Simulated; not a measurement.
Geometry optimisation, UHF/6-31G*.

Input file:

```yaml
crystal:
  periodic: [false, false, false]
  atoms:
    - { symbol: O, position_ang: [0.311614, 0.722164, -0.012438] }
    - { symbol: C, position_ang: [-0.785472, 0.869201, 0.803362] }
    - { symbol: C, position_ang: [0.654625, -0.494739, -0.545751] }
    - { symbol: F, position_ang: [-0.041462, -1.483745, -0.033129] }
    - { symbol: F, position_ang: [0.464446, -0.491627, -1.844536] }
    - { symbol: F, position_ang: [1.925617, -0.722203, -0.322653] }
    - { symbol: H, position_ang: [-1.567293, 1.485597, 0.410203] }
    - { symbol: H, position_ang: [-0.962076, 0.115352, 1.544941] }
magnetization:
  spin_polarized: true
  initial_magnetization: 1
basis:
  gaussian: { orbitals: "6-31G*" }
hamiltonian:
  xc: hf
relax:
  f_tol: 0.03
  max_steps: 50
```

Run as:

```bash
$ dft run input.yaml --threads 2 --pin off --max-ram 3072MiB --backend cpu --events-out ev --progress --plain --runs-dir out
```

Problem. Where does it end, and by what steps?

Solution. The forces met the threshold. After 18 steps the energy has fallen by 0.207 eV; H8 moved furthest, 1.56 Å.

| step | energy less start (eV) | largest force component (eV/Å) | accepted |
| --- | --- | --- | --- |
| 0 | 0.0000 | 1.230 | yes |
| 1 | -0.0241 | 0.730 | yes |
| 2 | -0.0382 | 0.151 | yes |
| 3 | -0.0613 | 0.205 | yes |
| 4 | -0.0802 | 0.793 | yes |
| 5 | -0.0781 | 1.187 | no |
| 6 | -0.1074 | 0.364 | yes |
| 7 | -0.1276 | 0.248 | yes |
| 8 | -0.1530 | 0.161 | yes |
| 9 | -0.1658 | 0.551 | yes |
| 10 | -0.1810 | 0.423 | yes |
| 11 | -0.1908 | 0.290 | yes |
| 12 | -0.1987 | 0.091 | yes |
| 13 | -0.1978 | 0.366 | no |
| 14 | -0.2009 | 0.062 | yes |
| 15 | -0.2039 | 0.139 | yes |
| 16 | -0.2066 | 0.063 | yes |
| 17 | -0.2069 | 0.034 | yes |
| 18 | -0.2070 | 0.007 | yes |

```xyz
8
Properties=species:S:1:pos:R:3
O 0.366 0.641 0.147
C -0.898 0.750 0.679
C 0.721 -0.530 -0.382
F 0.683 -1.506 0.501
F -0.068 -0.879 -1.380
F 1.940 -0.424 -0.836
H -1.061 1.719 1.102
H -1.685 0.229 0.169
```

Time of the run: 25 s on 2 threads of Arm Neoverse V1, with other jobs on the host, peak memory 0.21 GiB.
